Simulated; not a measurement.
Stretching the Al1–H2 bond in AlH (multiplicity 1 held). Energies count from the point at 1.662 Å.


```tsv
level	energy at R = 6.648 Å (kcal/mol)	minus FCI/cc-pV(D+d)Z	cost
R-HF/cc-pV(D+d)Z	139.27	70.54	-
U-HF/cc-pV(D+d)Z	52.08	-16.65	-
R-MP2/cc-pV(D+d)Z	90.63	21.90	-
U-MP2/cc-pV(D+d)Z	63.28	-5.45	-
R-SCS-MP2/cc-pV(D+d)Z	80.95	12.22	-
U-SCS-MP2/cc-pV(D+d)Z	65.30	-3.43	-
R-CCSD/cc-pV(D+d)Z	74.92	6.19	-
U-CCSD/cc-pV(D+d)Z	68.50	-0.23	-
R-CCSD(T)/cc-pV(D+d)Z	51.66	-17.07	×1
U-CCSD(T)/cc-pV(D+d)Z	68.71	-0.02	-
R-CCSDT/cc-pV(D+d)Z	68.81	0.08	-
R-CCSDT(Q)/cc-pV(D+d)Z	68.38	-0.35	×2
CASSCF(4,5)/cc-pV(D+d)Z	66.89	-1.84	-
SC-NEVPT2 on CASSCF(4,5)/cc-pV(D+d)Z	67.44	-1.29	-
FIC-NEVPT4(SD) on CASSCF(4,5)/cc-pV(D+d)Z	68.34	-0.39	-
FIC-MRCISD on CASSCF(4,5)/cc-pV(D+d)Z	68.79	0.06	-
FIC-MRCISD+Q on CASSCF(4,5)/cc-pV(D+d)Z	68.60	-0.13	-
FCI/cc-pV(D+d)Z	68.73	0.00	-
```

 Full CI is exact for the correlated electrons in its own basis alone.

The rows run from 51.66 (R-CCSD(T)/cc-pV(D+d)Z) to 139.27 kcal/mol (R-HF/cc-pV(D+d)Z). At this long bond R-CCSD ends 6.19 kcal/mol above full CI and R-CCSD(T) falls 17.07 below it: both are failures of these methods on a closed-shell reference, not the bond's true energy. In cc-pV(D+d)Z the value moves U-HF 52.08, U-MP2 63.28, U-CCSD 68.50, U-CCSD(T) 68.71, a shift of 16.63 from U-HF to U-CCSD(T).

Restricted levels (R-, RO-) in cc, def2 and unpolarised 6-31G sets keep to the state of the molecule at rest. U- levels take the lowest unrestricted solution at each point, which mixes spins at long bonds. Active spaces are followed from rest. Full CI gives the lowest state of the spin. Curves can end on different states.

Frozen-core correlation.

Doubts at one or more of the structures used: a restricted determinant that unrestricted orbitals would lower (R-HF/cc-pV(D+d)Z, R-MP2/cc-pV(D+d)Z, R-SCS-MP2/cc-pV(D+d)Z, R-CCSD/cc-pV(D+d)Z, R-CCSD(T)/cc-pV(D+d)Z, R-CCSDT/cc-pV(D+d)Z, R-CCSDT(Q)/cc-pV(D+d)Z); a spin-contaminated determinant (U-HF/cc-pV(D+d)Z, U-MP2/cc-pV(D+d)Z, U-SCS-MP2/cc-pV(D+d)Z, U-CCSD/cc-pV(D+d)Z, U-CCSD(T)/cc-pV(D+d)Z); other coupled-cluster roots lie near (R-CCSD/cc-pV(D+d)Z, R-CCSD(T)/cc-pV(D+d)Z, R-CCSDT/cc-pV(D+d)Z, R-CCSDT(Q)/cc-pV(D+d)Z); T1 above 0.05 (R-CCSD/cc-pV(D+d)Z, U-CCSD/cc-pV(D+d)Z, R-CCSD(T)/cc-pV(D+d)Z, U-CCSD(T)/cc-pV(D+d)Z, R-CCSDT/cc-pV(D+d)Z, R-CCSDT(Q)/cc-pV(D+d)Z).

The values were computed with an electronic-structure code (Gaussian orbitals). Each number belongs to the level named beside it.

Costs are rough ratios of core time to R-CCSD(T)/cc-pV(D+d)Z (about 1.3 s over the structures, on one shared machine); a dash marks a level with no comparable run of its own.

The program is a quantum-chemistry and plane-wave code.
